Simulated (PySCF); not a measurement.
hydrogen fluoride, triplet, at the geometry of the source list (a higher spin typed on purpose: for a closed-shell molecule this is an excited state).

Input for PySCF:
```python
from pyscf import gto, scf, dft

mol = gto.Mole()
mol.atom = '''
    F     0.46630000    0.00000000    0.00000000
    H    -0.46630000    0.00000000    0.00000000
'''
mol.basis = 'def2-tzvp'
mol.spin = 2
mol.verbose = 3
mol.build()

mf = dft.UKS(mol)
mf.xc = 'camb3lyp'
mf.kernel()
mf.analyze()
```

### Question
What does this run give for the dipole moment, number of basis functions, nuclear repulsion energy, total energy, HOMO energy, <S^2>?

### Answer

```yaml
dipole_moment: 2.46 D
number_of_basis_functions: 37
nuclear_repulsion_energy: 5.1068 Eh
total_energy: -100.0966 Eh
HOMO energy: -4.42 eV
"<S^2>": 2.002
```

These values belong to the state on which the SCF converged, which isn't shown to be the lowest.
